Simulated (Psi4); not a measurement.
# A workflow on CH5OSi (SMILES [CH2]O[SiH3]), part 2 of 2

Psi4 1.11.

### Step 4. Summary of results

What follows sums up all 2 parts.

| quantity | value |
| --- | --- |
| run 1, UHF-3c/MINIX: total energy at the end | -402.30359 Eh |
| run 1, UHF-3c/MINIX: dipole moment | 0.80 D |
| run 1, UHF-3c/MINIX: HOMO energy (highest over α and β) | -9.16 eV |
| run 1, UHF-3c/MINIX: LUMO energy (lowest over α and β) | 6.30 eV |
| run 1, UHF-3c/MINIX: ⟨S²⟩ | 0.758 |
| run 2, UHF-3c/MINIX: lowest harmonic wavenumber | 70 cm⁻¹ |
| run 2, UHF-3c/MINIX: highest harmonic wavenumber | 3696 cm⁻¹ |
| run 2, UHF-3c/MINIX: zero-point energy | 157.0 kJ/mol |
| run 2, UHF-3c/MINIX: ideal-gas entropy at 298.15 K (symmetry number 1 as used) | 73.8 cal/(mol K) |

The optimisation (run 1, UHF-3c/MINIX) took 19 steps and changed the energy by -0.136 eV. All 18 modes (run 2, UHF-3c/MINIX) are real, so the shape is a minimum at this level.

Cost: of two timed runs behind this (inputs of 8 atoms), the shorter needed 14 s of wall time and the longer 19 s, on one thread of Intel Xeon Platinum 8259CL (Skylake/Cascade Lake). The hosts were shared with other jobs, which can slow a run.
